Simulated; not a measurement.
Run this with the program through its Python package and show what comes out.

`alh5np.py`:
```python
'''Proton affinity of AlH5NP at one site.'''

import dft as az
import numpy as np


def main() -> None:
    geometry_ang = [
        ('N', [-1.2389, 0.3148, -0.7659]),
        ('P', [-0.7055, 0.3765, 0.9217]),
        ('Al', [1.0581, -1.0624, 0.5088]),
        ('H', [-2.0352, 1.0133, -0.822]),
        ('H', [-0.5439, 0.7804, -1.3948]),
        ('H', [0.0898, 1.6053, 0.7712]),
        ('H', [2.6089, -0.4912, 0.498]),
        ('H', [0.8588, -2.5939, 0.2272]),
    ]
    system = az.Crystal.molecule()
    for symbol, xyz in geometry_ang:
        system = system.atom(symbol, xyz)

    setup = (
        system.calculation()
        .basis(gaussian='def2-SVP')
        .functional('HF')
    )
    symbols = [site.symbol for site in system.cartesian_sites]
    start = np.array([site.position_ang for site in system.cartesian_sites], dtype=float)
    r = setup.relax(force_tolerance=0.01).run().report
    end = np.array(r['positions_ang'])

    # put the proton on the side away from the neighbours, slightly off axis
    away = sum((end[0] - end[j]) / np.linalg.norm(end[0] - end[j]) for j in [1, 3, 4]) + np.array([0.15, 0.1, -0.2])
    proton = end[0] + 1.0 * away / np.linalg.norm(away)
    acid = az.Crystal.molecule()
    for symbol, place in zip(symbols, end):
        acid = acid.atom(symbol, place.tolist())
    acid = acid.atom('H', proton.tolist())
    protonated = (
        acid.calculation()
        .basis(gaussian='def2-SVP')
        .functional('HF')
        .charge(1)
        .relax(force_tolerance=0.01, max_steps=80)
    )
    after = protonated.run().report
    xyz = np.array(after['positions_ang'])
    reach = np.linalg.norm(xyz[:-1] - xyz[-1], axis=1)
    print(f'base {r["free_energy_ev"]:.5f} eV, protonated {after["free_energy_ev"]:.5f} eV')
    print(f'the proton ends {reach.min():.3f} A from {symbols[reach.argmin()]}{reach.argmin()}')
    print(f'electronic proton affinity {23.060548 * (r["free_energy_ev"] - after["free_energy_ev"]):.1f} kcal/mol')


if __name__ == '__main__':
    main()
```

```console
$ python alh5np.py
base -17409.18494 eV, protonated -17419.04187 eV
the proton ends 1.014 A from N0
electronic proton affinity 227.3 kcal/mol
```

Caveats:
- Total energies depend on the basis set; only differences at equal settings carry meaning.
- The proton is put on one chosen atom, which needn't be the most basic site, so the molecule's proton affinity can be higher; the ends are stationary points, not checked by frequencies, and zero-point and thermal terms count only where printed.
- Hartree-Fock leaves correlation out, so bond, atomisation and ionisation energies come out well too low.
- Finished in 35 s on 1 thread of Arm Neoverse V1, with other jobs on the host, peak memory 0.2 GiB.
